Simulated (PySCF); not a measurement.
# Highest orbital energy against ionisation energy along the alkaline earths

Calculated with PySCF 2.14, no spin-orbit coupling. Each cell gives −ε(HOMO) / ΔSCF in eV; NIST values include spin-orbit coupling, (s) semi-empirical, (t) theoretical.

```tsv
species	UHF	LDA	PBE	PBE0	r2SCAN	NIST (lowest levels)
Be (aug-cc-pVDZ-DK, spin-free X2C)	8.420 / 8.076	5.618 / 9.055	5.641 / 9.041	6.514 / 9.013	5.767 / 8.828	9.323
Mg (aug-cc-pVDZ-DK, spin-free X2C)	6.898 / 6.634	4.806 / 7.763	4.733 / 7.661	5.451 / 7.588	4.834 / 7.403	7.646
Ca (aug-cc-pVDZ-X2C, spin-free X2C)	5.341 / 5.147	3.893 / 6.273	3.791 / 6.131	4.347 / 6.049	3.839 / 5.851	6.113
Sr (aug-cc-pVDZ-X2C, spin-free X2C)	4.932 / 4.752	3.670 / 5.903	3.549 / 5.737	4.061 / 5.648	3.581 / 5.449	5.695
Ba (aug-cc-pVDZ-X2C, spin-free X2C)	4.438 / 4.278	3.377 / 5.414	3.255 / 5.246	3.714 / 5.155	3.267 / 4.951	5.212
Ra (aug-cc-pVDZ-X2C, spin-free X2C)	4.502 / 4.332	3.426 / 5.492	3.289 / 5.304	3.759 / 5.211	3.318 / 5.000	5.278
```

Q: How far is −ε(HOMO) from ΔSCF on average for each method, and why?

A: UHF 0.22 eV; LDA -2.52 eV; PBE -2.48 eV; PBE0 -1.80 eV; r2SCAN -2.15 eV. Hartree-Fock orbital energies lack relaxation and so exceed the ΔSCF value; semilocal functionals have convex E(N) from self-interaction, so their HOMO lies far too high; exact exchange moves hybrids part of the way back.

Time and hardware: 8 of the runs behind this (PySCF) took 0.03 to 0.31 s of wall time each (median 0.07 s), on one thread of various Arm Neoverse and Intel Xeon processors. The hosts were shared with other jobs. Work shared with other runs, such as the integrals, isn't counted.
